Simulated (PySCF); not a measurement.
Consider `NC1C=C1` (C3H5N). Atom numbers as in the mapped SMILES `[NH2:1][CH:2]1[CH:3]=[CH:4]1`.

Level of theory: ωB97X-D3(BJ)/def2-TZVP single points in PySCF, grid level 2; every species was optimised with PBE0-D3(BJ)/def2-SVP. Thermal corrections: PBE0-D3(BJ)/def2-SVP frequencies, unscaled, ideal gas at 298.15 K and 1 bar, quasi-RRHO entropy.

(1) Rank these bonds by dissociation enthalpy, weakest first.
A. N1–C2
B. N1–H
C. C3–H
D. C2–H

(2) For N1–H, what are ΔE (electronic) and ΔG(298 K) of the homolysis?

## Answers

(1) A (368 kJ/mol), B (389 kJ/mol), D (412 kJ/mol), C (425 kJ/mol).

(2) ΔE = 421 and ΔG = 355 kJ/mol, beside ΔH = 389 kJ/mol. The radicals are `[NH]C1C=C1` and H•.

Note: radicals beside a multiple bond are drawn in one resonance form, and their spin spreads.

---

Consider `CC#CCS` (C4H6S). Atom numbers as in the mapped SMILES `[CH3:1][C:2]#[C:3][CH2:4][SH:5]`.

Computed at M06-2X/def2-TZVP // PBE0-D3(BJ)/def2-SVP with PySCF (density fitting, grid level 3). Thermal corrections: GFN2-xTB frequencies, unscaled, ideal gas at 298.15 K and 1 bar, quasi-RRHO entropy. These were taken at the GFN2-xTB minima.

Q: Rank these bonds by dissociation enthalpy, weakest first.
A. C4–S5
B. C1–H
C. C4–H
D. S5–H

A: A (262 kJ/mol), C (347 kJ/mol), D (362 kJ/mol), B (378 kJ/mol).

Q: For S5–H, what are ΔE (electronic) and ΔG(298 K) of the homolysis?

A: ΔE = 380 and ΔG = 330 kJ/mol, beside ΔH = 362 kJ/mol. The radicals are `CC#CC[S]` and H•.

Known limits: radicals beside a multiple bond are drawn in one resonance form, and their spin spreads.

---

Consider ethylcyclopropane, `CCC1CC1` (C5H10). Numbering: `[CH3:1][CH2:2][CH:3]1[CH2:4][CH2:5]1` These are map numbers, not IUPAC locants.

These are calculated values, B3LYP-D3(BJ)/def2-TZVP in PySCF (grid level 2) at geometries from PBE0-D3(BJ)/def2-SVP. Thermal corrections: GFN2-xTB frequencies, unscaled, ideal gas at 298.15 K and 1 bar, quasi-RRHO entropy. These were taken at the GFN2-xTB minima.

(1) Rank these bonds by dissociation enthalpy, weakest first.
A. C1–C2
B. C4–H
C. C3–H
D. C2–H
E. C1–H
F. C2–C3

(2) For C2–H, what are ΔE (electronic) and ΔG(298 K) of the homolysis?

Answers

(1) A (340 kJ/mol), F (380 kJ/mol), D (390 kJ/mol), E (415 kJ/mol), C (428 kJ/mol), B (444 kJ/mol).

(2) ΔE = 423 and ΔG = 352 kJ/mol, beside ΔH = 390 kJ/mol. The radicals are `C[CH]C1CC1` and H•.

Timing: 3 timed runs behind this (inputs of 9 to 15 atoms) took 6.3 to 12 min of wall time each, on one thread of various AMD EPYC, Arm Neoverse and Intel Xeon processors. The hosts were shared with other jobs.
